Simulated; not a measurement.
The input, for the program:

```yaml
crystal:
  periodic: [false, false, false]
  atoms:
    - {symbol: Cl, position_ang: [0.105972, -0.057048, 1.681561]}
    - {symbol: Ga, position_ang: [-0.058902, 0.082999, -0.398508]}
    - {symbol: N, position_ang: [0.017718, -0.303778, -2.082854]}
    - {symbol: H, position_ang: [0.100827, 0.486660, -2.636369]}
basis:
  gaussian: {orbitals: cc-pVDZ}
magnetization: {spin_polarized: false}
hamiltonian: {xc: hf}
output: {forces: true, orbitals: {seedname: orbitals}}
```

```sh
$ dft run in.yaml --threads 1 --pin off --events-out ev --progress --plain --max-ram 2393MiB
```

(1) Roughly how long does this take on 1 thread of Arm Neoverse V2, shared host, and how much host memory?

```
700 factors; integrals over basis functions are off by at most 7.4e-4 eV
mean field evaluation 1: about -66329.5177 eV, gradient 4.2e1 eV
mean field evaluation 2: about -66329.5275 eV, gradient 4.2e1 eV
mean field evaluation 4: about -66333.9777 eV, gradient 3.2e0 eV
mean field evaluation 8: about -66334.0241 eV, gradient 1.2e-1 eV
mean field -66334.02442297 eV, -2437.7304347274 hartree, gradient 2.5e-5 eV, S^2 0.000000; 0 other end points of the search recorded, 0 dependent functions left out
the calculation of the forces begins
reference -66334.02442297 eV, -2437.7304347274 hartree; 28, 28 occupied and 36, 36 virtual orbitals, 700 factors
Total energy: -66334.02442297 eV, -2437.7304347274 hartree
Atom 0 at     0.105972    -0.057048     1.681561 Å, force    -0.057956     0.009747     0.600266 eV/Å
Atom 1 at    -0.058902     0.082999    -0.398508 Å, force     0.180653    -0.247435    -0.969485 eV/Å
Atom 2 at     0.017718    -0.303778    -2.082854 Å, force    -0.281435    -1.702249     1.921511 eV/Å
Atom 3 at     0.100827     0.486660    -2.636369 Å, force     0.158738     1.939936    -1.552293 eV/Å
Dipole moment:    -0.044412     0.411542     0.365413 e Å
```

Forces (eV/Å):
```
Cl  -0.058  0.010  0.600
Ga   0.181 -0.247 -0.969
N   -0.281 -1.702  1.922
H    0.159  1.940 -1.552
```

Results:

(1) 1.2 s wall and 0.11 GiB.
